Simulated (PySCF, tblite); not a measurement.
# P2H4: metal-cation adducts, NMR shifts, part 2 of 3

tblite 0.8.0 and PySCF 2.14.0. Atoms count from 0.

## 10. Harmonic vibrations (CuP2H4+): PBE0-D3(BJ)/def2-SVP

The job: settings as JSON, then the geometry in Å.

```
{"job": {"xc": "PBE0", "basis": "def2-SVP", "d3": "d3bj", "grid": 2, "kind": "hessian"}, "charge": 1, "multiplicity": 1}
P     -0.959094    -0.458883    -0.024857
P      1.060743     0.470692    -0.042579
H     -1.573294     0.188459     1.075792
H     -1.606219     0.214906    -1.090210
H      1.536523    -0.400956     0.983821
H      1.511688    -0.381635    -1.096095
Cu    -1.328742    -2.646447    -0.038560
```

Standard output:

```text
coarse grid: 30152 points
cycle   1  E = -2324.1374301495  dE =  1.672e-01  |g| = 1.431e+00  |ddm| = 2.595e+00
cycle   2  E = -2323.7041219622  dE =  4.333e-01  |g| = 1.971e+00  |ddm| = 2.922e+00
cycle   3  E = -2324.4338868636  dE = -7.298e-01  |g| = 1.003e-01  |ddm| = 2.098e+00
cycle   4  E = -2324.4358678985  dE = -1.981e-03  |g| = 5.169e-02  |ddm| = 2.400e-01
cycle   5  E = -2324.4368484761  dE = -9.806e-04  |g| = 6.937e-03  |ddm| = 1.079e-01
cycle   6  E = -2324.4368694454  dE = -2.097e-05  |g| = 4.363e-03  |ddm| = 1.715e-02
cycle   7  E = -2324.4368730933  dE = -3.648e-06  |g| = 2.294e-03  |ddm| = 5.865e-03
final grid: 58384 points
cycle   8  E = -2324.4368398922  dE =  2.009e-06  |g| = 4.536e-03  |ddm| = 5.497e-03
cycle   9  E = -2324.4368299257  dE =  9.966e-06  |g| = 9.580e-03  |ddm| = 9.114e-03
cycle  10  E = -2324.4368430114  dE = -1.309e-05  |g| = 2.396e-04  |ddm| = 5.931e-03
cycle  11  E = -2324.4368430323  dE = -2.088e-08  |g| = 6.732e-05  |ddm| = 4.064e-04
cycle  12  E = -2324.4368430342  dE = -1.960e-09  |g| = 1.857e-05  |ddm| = 2.121e-04
cycle  13  E = -2324.4368430344  dE = -1.764e-10  |g| = 2.299e-06  |ddm| = 4.684e-05
cycle  14  E = -2324.4368430344  dE = -4.547e-13  |g| = 3.424e-07  |ddm| = 6.187e-06
converged SCF energy = -2324.4368430344

mode    cm-1
  1     103.3
  2     123.6
  3     300.4
  4     326.0
  5     464.3
  6     668.1
  7     672.5
  8     865.4
  9     903.8
 10    1059.9
 11    1090.6
 12    2412.9
 13    2431.1
 14    2478.7
 15    2494.8
ZPE 98.067  H(298)-E 115.594  G(298)-E 18.273 kJ/mol  S 326.42 J/(mol K)
```

It took 70 s on 1 thread of Intel Xeon Platinum 8488C, shared host; peak memory 1.3 GiB.

Zero-point energy 98.07 kJ/mol (xTB gave 93.80).

## 11. Single point (CuP2H4+): wB97X-D3(BJ)/def2-TZVP

Geometry: PBE0-D3(BJ)/def2-SVP.

The job, as its differences from that of step 10:

```diff
@@ -1,2 +1,2 @@
-{"job": {"xc": "PBE0", "basis": "def2-SVP", "d3": "d3bj", "grid": 2, "kind": "hessian"}, "charge": 1, "multiplicity": 1}
+{"job": {"kind": "sp", "xc": "wB97X", "basis": "def2-TZVP", "d3": "d3bj", "grid": 2}, "charge": 1, "multiplicity": 1}
 P     -0.959094    -0.458883    -0.024857
```

Standard output:

```text
coarse grid: 30152 points
cycle   1  E = -2324.9699499246  dE =  2.559e-01  |g| = 2.333e+00  |ddm| = 2.021e+00
cycle   2  E = -2324.1861194747  dE =  7.838e-01  |g| = 4.136e+00  |ddm| = 1.723e+00
cycle   3  E = -2325.4188315382  dE = -1.233e+00  |g| = 3.062e-01  |ddm| = 9.733e-01
cycle   4  E = -2325.4287297198  dE = -9.898e-03  |g| = 3.281e-02  |ddm| = 1.568e-01
cycle   5  E = -2325.4290718945  dE = -3.422e-04  |g| = 1.217e-02  |ddm| = 3.843e-02
cycle   6  E = -2325.4291466285  dE = -7.473e-05  |g| = 5.350e-03  |ddm| = 1.798e-02
cycle   7  E = -2325.4291658313  dE = -1.920e-05  |g| = 2.211e-03  |ddm| = 1.131e-02
cycle   8  E = -2325.4291693448  dE = -3.513e-06  |g| = 6.364e-04  |ddm| = 5.462e-03
final grid: 58384 points
cycle   9  E = -2325.4291712958  dE = -5.309e-07  |g| = 4.603e-04  |ddm| = 1.814e-03
cycle  10  E = -2325.4291714751  dE = -1.793e-07  |g| = 8.029e-04  |ddm| = 1.118e-03
cycle  11  E = -2325.4291715445  dE = -6.938e-08  |g| = 1.987e-04  |ddm| = 2.685e-04
cycle  12  E = -2325.4291716474  dE = -1.028e-07  |g| = 9.287e-05  |ddm| = 1.202e-03
cycle  13  E = -2325.4291716568  dE = -9.441e-09  |g| = 7.968e-06  |ddm| = 4.392e-04
converged SCF energy = -2325.4291716568
```

It took 5.3 s on 1 thread of Intel Xeon Platinum 8488C, shared host; peak memory 0.59 GiB.

## 12. Single point (Cu+): wB97X-D3(BJ)/def2-TZVP

Geometry: atom.

The job: settings as JSON, then the geometry in Å.

```
{"job": {"kind": "sp", "xc": "wB97X", "basis": "def2-TZVP", "d3": "d3bj", "grid": 2}, "charge": 1, "multiplicity": 1}
Cu     0.000000     0.000000     0.000000
```

Standard output:

```text
coarse grid: 7440 points
cycle   1  E = -1639.9032568206  dE =  1.015e-01  |g| = 1.819e+00  |ddm| = 9.664e-01
cycle   2  E = -1639.4775988481  dE =  4.257e-01  |g| = 3.160e+00  |ddm| = 1.079e+00
cycle   3  E = -1640.1632989442  dE = -6.857e-01  |g| = 2.166e-01  |ddm| = 6.568e-01
cycle   4  E = -1640.1670480785  dE = -3.749e-03  |g| = 5.744e-03  |ddm| = 5.997e-02
cycle   5  E = -1640.1670633898  dE = -1.531e-05  |g| = 6.070e-04  |ddm| = 9.157e-03
cycle   6  E = -1640.1670636571  dE = -2.673e-07  |g| = 1.806e-04  |ddm| = 1.309e-03
final grid: 13040 points
cycle   7  E = -1640.1670601498  dE =  4.098e-09  |g| = 3.024e-04  |ddm| = 1.062e-04
cycle   8  E = -1640.1670601338  dE =  1.606e-08  |g| = 5.722e-04  |ddm| = 1.862e-04
cycle   9  E = -1640.1670601561  dE = -2.234e-08  |g| = 1.163e-06  |ddm| = 1.217e-04
cycle  10  E = -1640.1670601561  dE = -1.819e-12  |g| = 7.456e-08  |ddm| = 2.057e-06
converged SCF energy = -1640.1670601561
```

Run time: 0.31 s. Hardware: 1 thread of Intel Xeon Platinum 8488C, shared host.

## 13. Relaxing the molecule with GFN2-xTB

This step treats RbP₂H₄+, `PP.[Rb+]`.

The job: settings as JSON, then the geometry in Å.

```
{"job": {"kind": "relax", "xc": "GFN2-xTB", "basis": "xTB"}, "charge": 1, "multiplicity": 1}
P     -0.953300    -0.569700    -0.001400
P      0.961800     0.573500    -0.041000
H     -1.513300     0.242800     1.040800
H     -1.553400     0.260400    -1.042900
H      1.551000    -0.248700     1.019100
H      1.522400    -0.250400    -1.061000
Rb    -2.237200    -3.727500     0.357700
```

Standard output:

```text
step      E/eV     max force
  0    -188.45173    1.699
  1    -188.53826    0.952
  2    -188.58034    0.335
  3    -188.58271    0.171
  4    -188.58552    0.166
  5    -188.58886    0.183
  6    -188.59058    0.139
  7    -188.59152    0.088
  8    -188.59206    0.084
  9    -188.59284    0.103
 10    -188.59416    0.158
 11    -188.59600    0.178
 12    -188.59745    0.127
 13    -188.59809    0.058
 14    -188.59832    0.050
 15    -188.59853    0.074
 16    -188.59897    0.097
 17    -188.59946    0.086
 18    -188.59978    0.054
 19    -188.59990    0.025
 20    -188.59996    0.034
 21    -188.60009    0.051
 22    -188.60034    0.069
 23    -188.60070    0.089
 24    -188.60102    0.072
 25    -188.60119    0.043
 26    -188.60129    0.043
 27    -188.60142    0.052
 28    -188.60166    0.062
 29    -188.60194    0.065
 30    -188.60211    0.036
 31    -188.60215    0.016
 32    -188.60217    0.016
 33    -188.60220    0.016
 34    -188.60225    0.034
 35    -188.60235    0.048
 36    -188.60247    0.044
 37    -188.60254    0.022
 38    -188.60257    0.014
 39    -188.60258    0.013
 40    -188.60260    0.019
 41    -188.60265    0.030
 42    -188.60272    0.033
 43    -188.60277    0.021
 44    -188.60280    0.017
 45    -188.60282    0.016
 46    -188.60285    0.020
 47    -188.60290    0.028
 48    -188.60295    0.022
 49    -188.60297    0.008
```

Along the way: (not every step is listed)

| step | energy from step 0 (eV) | largest force (eV/Å) |
| --- | --- | --- |
| 0 | 0.0000 | 1.6988 |
| 1 | -0.0865 | 0.9523 |
| 2 | -0.1286 | 0.3353 |
| 3 | -0.1310 | 0.1708 |
| 4 | -0.1338 | 0.1665 |
| 5 | -0.1371 | 0.1829 |
| 6 | -0.1388 | 0.1393 |
| 7 | -0.1398 | 0.0879 |
| 8 | -0.1403 | 0.0839 |
| 11 | -0.1443 | 0.1779 |
| 14 | -0.1466 | 0.0504 |
| 17 | -0.1477 | 0.0862 |
| 20 | -0.1482 | 0.0339 |
| 23 | -0.1490 | 0.0893 |
| 26 | -0.1496 | 0.0427 |
| 29 | -0.1502 | 0.0654 |
| 32 | -0.1504 | 0.0156 |
| 35 | -0.1506 | 0.0484 |
| 38 | -0.1508 | 0.0142 |
| 41 | -0.1509 | 0.0303 |
| 44 | -0.1511 | 0.0175 |
| 45 | -0.1511 | 0.0158 |
| 46 | -0.1511 | 0.0199 |
| 47 | -0.1512 | 0.0278 |
| 48 | -0.1512 | 0.0218 |
| 49 | -0.1512 | 0.0081 |

Distances of close pairs at the start and the end, largest changes first:

| bond | before (Å) | after (Å) | change (Å) |
| --- | --- | --- | --- |
| P0–P1 | 2.231 | 2.152 | -0.078 |
| P0–Rb6 | 3.428 | 3.352 | -0.076 |
| P0–H3 | 1.461 | 1.390 | -0.070 |
| P1–H4 | 1.465 | 1.404 | -0.061 |
| P0–H2 | 1.435 | 1.390 | -0.045 |
| P1–H5 | 1.426 | 1.404 | -0.022 |

The end geometry stands in the next job.

## 14. Harmonic vibrations with GFN2-xTB

The job: settings as JSON, then the geometry in Å.

```
{"job": {"kind": "ir", "xc": "GFN2-xTB", "basis": "xTB"}, "charge": 1, "multiplicity": 1}
P     -0.965299    -0.488610     0.051181
P      0.945530     0.497004    -0.049489
H     -1.514131     0.347014     1.017456
H     -1.556934     0.225395    -0.984731
H      1.485463    -0.269111     0.995582
H      1.434867    -0.379341    -1.030698
Rb    -2.051450    -3.651952     0.271981
```

Standard output:

```text
mode    cm-1     km/mol
  1      50.5      0.21
  2      98.8      1.61
  3     102.9      2.95
  4     213.6     19.40
  5     512.4      0.62
  6     640.1     19.05
  7     662.9      9.11
  8     862.6      0.29
  9     880.0     22.75
 10    1090.3      4.25
 11    1124.8     18.29
 12    2193.8     31.03
 13    2245.1     61.79
 14    2303.3     34.91
 15    2325.8     95.84
ZPE 91.556  H(298)-E 110.640  G(298)-E 7.306 kJ/mol  S 346.58 J/(mol K)
```

The strongest bands and the atoms that carry them (share of the mass-weighted mode):

| cm⁻¹ | km/mol | atoms |
| --- | --- | --- |
| 214 | 19.4 | H3 38 %, H2 38 % |
| 640 | 19.1 | H5 27 %, H4 26 %, H3 23 %, H2 23 % |
| 880 | 22.8 | H2 26 %, H3 25 %, H5 19 %, H4 19 % |
| 1125 | 18.3 | H3 43 %, H2 43 % |
| 2194 | 31.0 | H4 49 %, H5 46 % |
| 2245 | 61.8 | H5 49 %, H4 46 % |
| 2303 | 34.9 | H2 49 %, H3 46 % |
| 2326 | 95.8 | H3 49 %, H2 46 % |

## 15. Relaxing the molecule at PBE0-D3(BJ)/def2-SVP

This step treats RbP2H4+, `PP.[Rb+]`.

The job, as its differences from that of step 14:

```diff
@@ -1,2 +1,2 @@
-{"job": {"kind": "ir", "xc": "GFN2-xTB", "basis": "xTB"}, "charge": 1, "multiplicity": 1}
+{"job": {"xc": "PBE0", "basis": "def2-SVP", "d3": "d3bj", "grid": 1, "kind": "geom"}, "charge": 1, "multiplicity": 1}
 P     -0.965299    -0.488610     0.051181
```

Standard output:

```text
step   0  E = -708.56406754  max force = 0.021018
step   1  E = -708.56801370  max force = 0.004817
step   2  E = -708.56817284  max force = 0.000683
step   3  E = -708.56818795  max force = 0.000265
step   4  E = -708.56819388  max force = 0.000230
optimisation converged
```

Run time: 12 s. Hardware: 1 thread of Intel Xeon Platinum 8488C, shared host.

Step by step:

| step | energy from step 0 (eV) | largest force component (eV/Å) |
| --- | --- | --- |
| 0 | 0.0000 | 1.0808 |
| 1 | -0.1074 | 0.2477 |
| 2 | -0.1117 | 0.0351 |
| 3 | -0.1121 | 0.0136 |
| 4 | -0.1123 | 0.0118 |

Distances of close pairs at the start and the end, largest changes first:

| bond | before (Å) | after (Å) | change (Å) |
| --- | --- | --- | --- |
| P0–Rb6 | 3.352 | 3.482 | +0.130 |
| P0–P1 | 2.152 | 2.240 | +0.088 |
| P0–H2 | 1.390 | 1.424 | +0.033 |
| P0–H3 | 1.390 | 1.423 | +0.033 |
| P1–H5 | 1.404 | 1.430 | +0.026 |
| P1–H4 | 1.404 | 1.430 | +0.026 |

The next job starts from the end point, and lists it.

| at the end point | value |
| --- | --- |
| point group (found at 0.08 Å tolerance) | Cs |
| rotational constants (GHz, main isotopes) | 11.627, 0.694, 0.663 |

## 16. Harmonic vibrations (RbP2H4+): PBE0-D3(BJ)/def2-SVP

The job: settings as JSON, then the geometry in Å.

```
{"job": {"xc": "PBE0", "basis": "def2-SVP", "d3": "d3bj", "grid": 2, "kind": "hessian"}, "charge": 1, "multiplicity": 1}
P     -1.054539    -0.436943     0.054712
P      0.966665     0.521861    -0.061513
H     -1.583843     0.411431     1.067973
H     -1.643257     0.281352    -1.024068
H      1.488704    -0.275189     1.004710
H      1.426669    -0.395343    -1.057259
Rb    -1.821995    -3.824736     0.288761
```

Standard output:

```text
coarse grid: 30800 points
cycle   1  E = -708.5507938143  dE = -2.787e+00  |g| = 2.249e-01  |ddm| = 2.525e+00
cycle   2  E = -708.5654303715  dE = -1.464e-02  |g| = 8.763e-02  |ddm| = 5.451e-01
cycle   3  E = -708.5679244306  dE = -2.494e-03  |g| = 2.675e-02  |ddm| = 1.668e-01
cycle   4  E = -708.5681648458  dE = -2.404e-04  |g| = 8.789e-03  |ddm| = 5.666e-02
cycle   5  E = -708.5681935032  dE = -2.866e-05  |g| = 9.826e-04  |ddm| = 1.567e-02
cycle   6  E = -708.5681938636  dE = -3.604e-07  |g| = 1.781e-04  |ddm| = 1.748e-03
final grid: 59384 points
cycle   7  E = -708.5682120288  dE = -1.329e-08  |g| = 1.521e-04  |ddm| = 6.027e-04
cycle   8  E = -708.5682120306  dE = -1.779e-09  |g| = 1.385e-04  |ddm| = 4.746e-04
cycle   9  E = -708.5682120381  dE = -7.522e-09  |g| = 9.773e-06  |ddm| = 2.318e-04
cycle  10  E = -708.5682120381  dE = -2.751e-11  |g| = 1.483e-06  |ddm| = 1.615e-05
converged SCF energy = -708.5682120381

mode    cm-1
  1      44.0
  2      74.9
  3     103.9
  4     170.1
  5     449.3
  6     633.1
  7     643.8
  8     861.9
  9     912.9
 10    1072.4
 11    1091.5
 12    2398.8
 13    2414.7
 14    2437.4
 15    2452.8
ZPE 94.274  H(298)-E 113.851  G(298)-E 8.966 kJ/mol  S 351.79 J/(mol K)
```

Run time: 52 s. Hardware: 1 thread of Intel Xeon Platinum 8488C, shared host; peak memory 1.2 GiB.

Zero-point energy 94.27 kJ/mol (xTB gave 91.56).

## 17. Single point (RbP₂H₄+): wB97X-D3(BJ)/def2-TZVP

Geometry: PBE0-D3(BJ)/def2-SVP.

The job, as its differences from that of step 16:

```diff
@@ -1,2 +1,2 @@
-{"job": {"xc": "PBE0", "basis": "def2-SVP", "d3": "d3bj", "grid": 2, "kind": "hessian"}, "charge": 1, "multiplicity": 1}
+{"job": {"kind": "sp", "xc": "wB97X", "basis": "def2-TZVP", "d3": "d3bj", "grid": 2}, "charge": 1, "multiplicity": 1}
 P     -1.054539    -0.436943     0.054712
```

Standard output:

```text
coarse grid: 30800 points
cycle   1  E = -709.1107620293  dE = -2.772e+00  |g| = 3.186e-01  |ddm| = 2.731e+00
cycle   2  E = -709.1372849320  dE = -2.652e-02  |g| = 8.999e-02  |ddm| = 4.958e-01
cycle   3  E = -709.1392348842  dE = -1.950e-03  |g| = 2.579e-02  |ddm| = 1.135e-01
cycle   4  E = -709.1394700895  dE = -2.352e-04  |g| = 6.241e-03  |ddm| = 3.256e-02
cycle   5  E = -709.1394982739  dE = -2.818e-05  |g| = 1.627e-03  |ddm| = 1.363e-02
cycle   6  E = -709.1395008490  dE = -2.575e-06  |g| = 3.771e-04  |ddm| = 5.319e-03
final grid: 59384 points
cycle   7  E = -709.1395023998  dE = -8.385e-08  |g| = 1.910e-04  |ddm| = 9.322e-04
cycle   8  E = -709.1395024139  dE = -1.401e-08  |g| = 1.118e-04  |ddm| = 3.700e-04
cycle   9  E = -709.1395024171  dE = -3.293e-09  |g| = 2.681e-05  |ddm| = 1.148e-04
converged SCF energy = -709.1395024171
```

Run time: 5.6 s. Hardware: 1 thread of Intel Xeon Platinum 8488C, shared host; peak memory 0.56 GiB.

## 18. Single point (Rb+): wB97X-D3(BJ)/def2-TZVP

Geometry: atom.

The job: settings as JSON, then the geometry in Å.

```
{"job": {"kind": "sp", "xc": "wB97X", "basis": "def2-TZVP", "d3": "d3bj", "grid": 2}, "charge": 1, "multiplicity": 1}
Rb     0.000000     0.000000     0.000000
```

Standard output:

```text
coarse grid: 8088 points
cycle   1  E = -23.9480208715  dE = -2.609e+00  |g| = 2.319e-01  |ddm| = 2.185e+00
cycle   2  E = -23.9567772440  dE = -8.756e-03  |g| = 2.760e-02  |ddm| = 3.890e-01
cycle   3  E = -23.9569342887  dE = -1.570e-04  |g| = 2.444e-03  |ddm| = 5.587e-02
cycle   4  E = -23.9569362479  dE = -1.959e-06  |g| = 1.346e-04  |ddm| = 4.340e-03
final grid: 14048 points
cycle   5  E = -23.9569224816  dE = -3.845e-09  |g| = 1.562e-05  |ddm| = 3.263e-04
converged SCF energy = -23.9569224816
```

It took 0.25 s on 1 thread of Intel Xeon Platinum 8488C, shared host.

(Continued in part 3 of 3.)
